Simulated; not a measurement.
A run for the program: R-CCSD(T)/aug-cc-pV(D+d)Z on NH3 (SMILES N) with ghost functions, monomers drawn apart or pushed together. Files ending in .json are basis or fitting sets from the Basis Set Exchange.

Input:
```yaml
crystal:
  periodic: [false, false, false]
  atoms:
    - {symbol: N, position_ang: [0.43977806, -0.21666562, 0.10687710]}
    - {symbol: H, position_ang: [0.43347886, 0.73462224, -0.24371592]}
    - {symbol: H, position_ang: [1.25902548, -0.67880333, -0.27211663]}
    - {symbol: H, position_ang: [-0.37811970, -0.68783892, -0.26326018]}
basis:
  gaussian:
    orbitals: aug-cc-pV_D+d_Z.json
    ghost_atoms:
      - {symbol: O, position_ang: [0.37308563, -0.22531015, 4.37224828]}
      - {symbol: Si, position_ang: [-0.79655147, 0.44932022, 5.29470677]}
      - {symbol: H, position_ang: [0.29483793, -0.16942476, 3.39281463]}
      - {symbol: H, position_ang: [-0.93590070, 1.91242735, 5.05680824]}
      - {symbol: H, position_ang: [-0.42631613, 0.23149665, 6.71037937]}
      - {symbol: H, position_ang: [-2.13436932, -0.15730526, 5.05200124]}
magnetization: {spin_polarized: false}
correlation: {method: ccsd_t, electrons: outside_noble_gas}
scf: {lower_state_search: off}
```

It printed:

```
Functional definition: HF
[...]
these checks for a lower state are left out or cut short: stability, starts, cluster_reference, orbital_swaps, neighbouring_geometries, increment
integrals: 0.29 GiB planned
1115 factors; integrals over basis functions are off by at most 1.6e-3 eV
mean field: 0.22 GiB planned
mean field evaluation 1: about -1527.4385 eV, gradient 3.1e1 eV
mean field evaluation 2: about -1527.4382 eV, gradient 3.1e1 eV
mean field evaluation 4: about -1529.4157 eV, gradient 1.6e0 eV
mean field evaluation 8: about -1529.4273 eV, gradient 6.4e-4 eV
mean field -1529.42732136 eV, -56.2054173768 hartree, gradient 2.7e-6 eV, S^2 0.000000; 0 other end points of the search recorded, 0 dependent functions left out
1 core orbitals not correlated
reference -1529.42732136 eV, -56.2054173768 hartree; 4, 4 occupied and 136, 136 virtual orbitals, 1115 factors
second order -5.43048692 eV of doubles, -0.00000000 eV of singles
coupled cluster: 0.84 GiB planned
cycle   1  -5.68856928 eV  change   -2.6e-1 eV  update   4.4e-2
cycle   2  -5.81419188 eV  change   -1.3e-1 eV  update   1.3e-2
cycle   3  -5.83966076 eV  change   -2.5e-2 eV  update   5.5e-3
cycle   4  -5.83894444 eV  change    7.2e-4 eV  update   1.3e-3
cycle   5  -5.83888796 eV  change    5.6e-5 eV  update   5.0e-4
cycle   6  -5.83890108 eV  change   -1.3e-5 eV  update   1.5e-4
cycle   7  -5.83886037 eV  change    4.1e-5 eV  update   6.2e-5
cycle   8  -5.83884855 eV  change    1.2e-5 eV  update   2.6e-5
cycle   9  -5.83884812 eV  change    4.2e-7 eV  update   1.1e-5
cycle  10  -5.83884708 eV  change    1.0e-6 eV  update   3.8e-6
perturbative correction -0.14909199 eV, -0.0054790295 hartree
Total energy: -1535.41526042 eV, -56.4254700787 hartree
Checks for a lower state left out: stability, starts, cluster_reference, orbital_swaps, neighbouring_geometries, increment
```

Self-consistency was reached.

Cost: very roughly 7 core-seconds.
